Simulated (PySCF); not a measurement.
**C5H8 (trans-1,3-Pentadiene): levels of theory compared**

Aim: a comparison of 6 runs (HF/STO-3G, HF/def2-SVP, wB97X/3-21G, PBE/6-31G*, BLYP/6-31+G*, PBE0/def2-SVP) of C5H8 (trans-1,3-Pentadiene). The job is set up through a Python script.

The calculation is run with PySCF 2.14.0.

### 1 The structure to begin with

C5H8 has 13 atoms, charge 0, and is taken as a singlet. SMILES: `C=C/C=C/C`. The coordinates come from a GFN2-xTB relaxation. This is one conformer, not always the lowest.

Bond lengths: C1–C2 1.329 Å, C2–C3 1.444 Å, C3–C4 1.333 Å, C4–C5 1.495 Å, C1–H6 1.078 Å, C1–H7 1.076 Å, C2–H8 1.083 Å, C3–H9 1.083 Å, C4–H10 1.082 Å, C5–H11 1.090 Å, C5–H12 1.090 Å, C5–H13 1.086 Å. Some angles: C1–C2–C3 123.8°, C2–C3–C4 123.9°, C3–C4–C5 123.9°, C1–C2–H8 120.1°, C3–C2–H8 116.1°, C2–C1–H6 121.4°, C2–C1–H7 122.2°, C2–C3–H9 116.3°, C4–C3–H9 119.8°, C3–C4–H10 119.4°.

### 2 Energy and gradient at HF/STO-3G (run 1)

File run.py:

```python
import pyscf.grad
from pyscf import gto, scf

mol = gto.M(
    atom='''
C   -0.864650   1.993330  -1.501680
C   -0.432100   1.436070  -0.374990
C   -0.074340   0.042450  -0.253760
C    0.354710  -0.518600   0.876350
C    0.722590  -1.962460   1.002580
H   -0.972590   1.419380  -2.407510
H   -1.124020   3.036110  -1.562190
H   -0.330620   2.033450   0.522440
H   -0.170130  -0.557680  -1.149710
H    0.447540   0.087210   1.767990
H   -0.135340  -2.595830   0.777980
H    1.511480  -2.219690   0.296310
H    1.067460  -2.193730   2.006210
''',
    max_memory=1860,
    spin=0,
    basis='sto-3g',
    charge=0,
    verbose=3,
)

calc0 = scf.RHF(mol)
calc0.conv_tol = 1e-10
calc0.kernel()
if not calc0.converged:
    calc0 = calc0.newton().run(calc0.mo_coeff, calc0.mo_occ)

etot = calc0.e_tot
print('E(%s) = %.9f' % ('HF', etot))
grad = calc0.Gradients().kernel()
calc0.analyze()
```

On the command line:

```console
$ OMP_NUM_THREADS=1 python run.py
```

Log:

```text
converged SCF energy = -191.601651201522
[... 12 lines left out ...]
MO #3   energy= -11.0247607815639  occ= 2
[... 5 lines left out ...]
MO #9   energy= -0.742818990713027 occ= 2
[... 5 lines left out ...]
MO #15  energy= -0.482712526796514 occ= 2
[... 5 lines left out ...]
MO #21  energy= 0.421945737036715  occ= 0
[... 5 lines left out ...]
MO #27  energy= 0.725967837465113  occ= 0
[... 5 lines left out ...]
MO #33  energy= 1.10582086532703   occ= 0
[... 14 lines left out ...]
Dipole moment(X, Y, Z, Debye):  0.12392, -0.29672,  0.21686
```

Wall time 3.3 s (1 thread of Intel Xeon at 2.50GHz (Skylake/Cascade Lake), shared host); peak memory 0.12 GiB.

### 3 Energy and gradient at HF/def2-SVP (run 2)

File input.py:

```python
# trans-1,3-Pentadiene
import pyscf.grad
from pyscf import gto

mol = gto.Mole()
mol.atom = [
    ('C', (-0.864650, 1.993330, -1.501680)),
    ('C', (-0.432100, 1.436070, -0.374990)),
    ('C', (-0.074340, 0.042450, -0.253760)),
    ('C', (0.354710, -0.518600, 0.876350)),
    ('C', (0.722590, -1.962460, 1.002580)),
    ('H', (-0.972590, 1.419380, -2.407510)),
    ('H', (-1.124020, 3.036110, -1.562190)),
    ('H', (-0.330620, 2.033450, 0.522440)),
    ('H', (-0.170130, -0.557680, -1.149710)),
    ('H', (0.447540, 0.087210, 1.767990)),
    ('H', (-0.135340, -2.595830, 0.777980)),
    ('H', (1.511480, -2.219690, 0.296310)),
    ('H', (1.067460, -2.193730, 2.006210)),
]
mol.spin = 0
mol.basis = 'def2-svp'
mol.max_memory = 1860
mol.verbose = 4
mol.build()

hf = mol.RHF()
hf.conv_tol = 1e-10
hf.kernel()
if not hf.converged:
    hf = hf.newton().run(hf.mo_coeff, hf.mo_occ)

e_final = hf.e_tot
print('E(%s) = %.9f' % ('HF', e_final))
grad = hf.Gradients().kernel()
hf.analyze()
```

On the command line:

```console
$ OMP_NUM_THREADS=1 python input.py
```

Log:

```text
PySCF version 2.14.0

[... 100 lines left out ...]
MO #10  energy= -0.748657915730562 occ= 2
[... 19 lines left out ...]
MO #30  energy= 0.419328970353797  occ= 0
[... 19 lines left out ...]
MO #50  energy= 0.919342049612062  occ= 0
[... 19 lines left out ...]
MO #70  energy= 1.88722153254651   occ= 0
[... 19 lines left out ...]
MO #90  energy= 2.52562824976158   occ= 0
[... 19 lines left out ...]
MO #110 energy= 3.77205417079081   occ= 0
[... 126 lines left out ...]
Dipole moment(X, Y, Z, Debye):  0.18472, -0.46378,  0.30528
```

It took 26 s on 1 thread of Intel Xeon at 2.50GHz (Skylake/Cascade Lake), shared host; peak memory 0.26 GiB.

Run 3 isn't shown in full; the table further down has it.

### 4 Energy and forces at PBE/6-31G(d) (spherical functions) (run 4)

File calc.py:

```python
from pyscf import gto, dft

molecule = gto.Mole()
molecule.atom = [
    ('C', (-0.864650, 1.993330, -1.501680)),
    ('C', (-0.432100, 1.436070, -0.374990)),
    ('C', (-0.074340, 0.042450, -0.253760)),
    ('C', (0.354710, -0.518600, 0.876350)),
    ('C', (0.722590, -1.962460, 1.002580)),
    ('H', (-0.972590, 1.419380, -2.407510)),
    ('H', (-1.124020, 3.036110, -1.562190)),
    ('H', (-0.330620, 2.033450, 0.522440)),
    ('H', (-0.170130, -0.557680, -1.149710)),
    ('H', (0.447540, 0.087210, 1.767990)),
    ('H', (-0.135340, -2.595830, 0.777980)),
    ('H', (1.511480, -2.219690, 0.296310)),
    ('H', (1.067460, -2.193730, 2.006210)),
]
molecule.basis = '6-31g*'
molecule.verbose = 3
molecule.max_memory = 1860
molecule.charge = 0
molecule.spin = 0
molecule.build()

ks = dft.RKS(molecule, xc='pbe')
ks.grids.level = 5
ks.conv_tol = 1e-10
ks.kernel()
if not ks.converged:
    ks = ks.newton().run(ks.mo_coeff, ks.mo_occ)

energy = ks.e_tot
print(f'total energy: {energy:.8f} hartree')
grad = ks.nuc_grad_method().kernel()
dip = ks.dip_moment()
pop, q = ks.mulliken_pop()
```

On the command line:

```console
$ OMP_NUM_THREADS=1 python calc.py
```

Log:

```text
converged SCF energy = -195.020134417892
total energy: -195.02013442 hartree
[... 8 lines left out ...]
Dipole moment(X, Y, Z, Debye):  0.19415, -0.50962,  0.30244
[... 100 lines left out ...]
charge of   12H =      0.16761
```

Wall time 53 s (1 thread of Intel Xeon at 2.50GHz (Skylake/Cascade Lake), shared host); peak memory 0.88 GiB.

Run 5 isn't shown in full; the table further down has it.

### 5 Energy and forces at PBE0/def2-SVP (run 6)

File calc.py:

```python
# trans-1,3-Pentadiene
from pyscf import gto, dft

mol = gto.Mole()
mol.atom = [
    ('C', (-0.864650, 1.993330, -1.501680)),
    ('C', (-0.432100, 1.436070, -0.374990)),
    ('C', (-0.074340, 0.042450, -0.253760)),
    ('C', (0.354710, -0.518600, 0.876350)),
    ('C', (0.722590, -1.962460, 1.002580)),
    ('H', (-0.972590, 1.419380, -2.407510)),
    ('H', (-1.124020, 3.036110, -1.562190)),
    ('H', (-0.330620, 2.033450, 0.522440)),
    ('H', (-0.170130, -0.557680, -1.149710)),
    ('H', (0.447540, 0.087210, 1.767990)),
    ('H', (-0.135340, -2.595830, 0.777980)),
    ('H', (1.511480, -2.219690, 0.296310)),
    ('H', (1.067460, -2.193730, 2.006210)),
]
mol.basis = 'def2-svp'
mol.spin = 0
mol.max_memory = 1860
mol.verbose = 3
mol.charge = 0
mol.build()

calc0 = dft.RKS(mol, xc='pbe0')
calc0.grids.level = 5
calc0.conv_tol = 1e-10
calc0.kernel()
if not calc0.converged:
    calc0 = calc0.newton().run(calc0.mo_coeff, calc0.mo_occ)

e_final = calc0.e_tot
print('E = %.10f Eh' % e_final)
grad = calc0.nuc_grad_method().kernel()
calc0.analyze()
```

On the command line:

```console
$ OMP_NUM_THREADS=1 python calc.py
```

Log:

```text
converged SCF energy = -194.919473325165
[... 24 lines left out ...]
MO #15  energy= -0.392753970856794 occ= 2
[... 18 lines left out ...]
MO #34  energy= 0.404199866048649  occ= 0
[... 18 lines left out ...]
MO #53  energy= 0.725998750936368  occ= 0
[... 18 lines left out ...]
MO #72  energy= 1.70185764143399   occ= 0
[... 18 lines left out ...]
MO #91  energy= 2.27149185205192   occ= 0
[... 18 lines left out ...]
MO #110 energy= 3.41682567365577   occ= 0
[... 14 lines left out ...]
Dipole moment(X, Y, Z, Debye):  0.19424, -0.52503,  0.29252
```

Run time: 79 s. Hardware: 1 thread of Intel Xeon at 2.50GHz (Skylake/Cascade Lake), shared host; peak memory 1.1 GiB.

### 6 All runs side by side

```csv
run,level,integration grid,energy (Eh),dipole moment (D),HOMO energy (eV),LUMO energy (eV),wall time
1,HF/STO-3G,–,-191.601651,0.39,-6.85,6.72,3.3 s
2,HF/def2-SVP,–,-193.817842,0.59,-8.45,3.32,26 s
3,wB97X/3-21G,5,-194.178638,0.56,-8.42,1.93,35 s
4,PBE/6-31G* (spherical functions),5,-195.020134,0.62,-5.11,-1.16,53 s
5,BLYP/6-31+G* (spherical functions),5,-195.196603,0.69,-5.22,-1.38,95 s
6,PBE0/def2-SVP,5,-194.919473,0.63,-6.37,-0.52,79 s
```

### 7 Summary of results

| quantity | value |
| --- | --- |
| run 6: total energy | -194.91947 Eh |
| run 6: dipole moment | 0.63 D |
| run 6: HOMO energy | -6.37 eV |
| run 6: LUMO energy | -0.52 eV |
| run 6: HOMO–LUMO gap | 5.85 eV |
| run 6: largest force on an atom | 0.653 eV/Å |

**Reading.** The dipole moment (its size) runs from 0.39 D (HF/STO-3G) to 0.69 D (BLYP/6-31+G*). The two ends differ in method and basis. The HOMO–LUMO gap runs from 3.84 eV (BLYP/6-31+G*) to 13.57 eV (HF/STO-3G). Totals of different functionals can't be ranked against each other. In run 1 the basis is minimal, so the values are rough. All runs together took 4.9 min, the longest 95 s.
